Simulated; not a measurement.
Input:

Input:
```yaml
crystal:
  periodic: [false, false, false]
  atoms:
    - {symbol: S, position_ang: [-0.00000000, -0.00000000, -1.55270816]}
    - {symbol: C, position_ang: [0.00000000, 0.00000000, 0.00000000]}
    - {symbol: S, position_ang: [0.00000000, 0.00000000, 1.55270816]}
basis:
  gaussian:
    orbitals: def2-TZVPD
hamiltonian:
  xc: {name: CAM-B3LYP}
magnetization: {spin_polarized: true, initial_magnetization: 2}
```

Predict the final energy.

-834.40570 Eh (CAM-B3LYP/def2-TZVPD). This is the unrestricted triplet of CS2 (⟨S²⟩ = 2.01) at the given linear geometry, not relaxed; the molecule's ground state is a closed-shell singlet. The basis has 129 functions.
